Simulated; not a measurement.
Several settings on one geometry of the cluster C4⁻ (that of the charge -1 doublet, PBE-D4/def2-TZVPD). The program on 4 threads of Arm Neoverse V1 on a shared host; times are rough.

```xyz
4

C     0.1611   -0.6026   -0.2427
C    -0.4702    1.7592    0.7084
C     0.4702   -1.7592   -0.7084
C    -0.1611    0.6026    0.2427
```

Totals from different functionals, basis sets or treatments of relativity can't be compared as stabilities.

The 6-31G sets use Cartesian d functions.

Scalar relativity in a set contracted without it gives distorted totals.

Give the basis size and estimate the energy, ⟨S²⟩ and time of these runs.

```
run                           method  charge    state                                                                                                                                                                      further keys
  1  UKS CAM-B3LYP-D3(BJ)/def2-mTZVP      -1  doublet                                                                                                                         scf: {omitted_lower_state_checks: [starts]}; forces asked
  2        UKS LDA (SPW92)/def2-TZVP      -1  doublet                                                                                                                                                                                 –
  3              UKS r2SCAN50/6-31G*      -1  doublet  final_grid: {core_spheres: 5, valence_spheres: 4, degree: 11}; pseudopotentials: {relativity: scalar}; accuracy: high; scf: {omitted_lower_state_checks: [starts]}; forces asked
```


```csv
run,functions,energy (Eh),⟨S²⟩,wall time
1,76,-152.1840,0.77,6 s
2,124,-150.8611,0.75,3.6 s
3,60,-152.1209,0.79,1.4 s
```

The highest occupied level of an anion often lies above zero with these methods, and sets without diffuse functions describe the outer electron poorly.
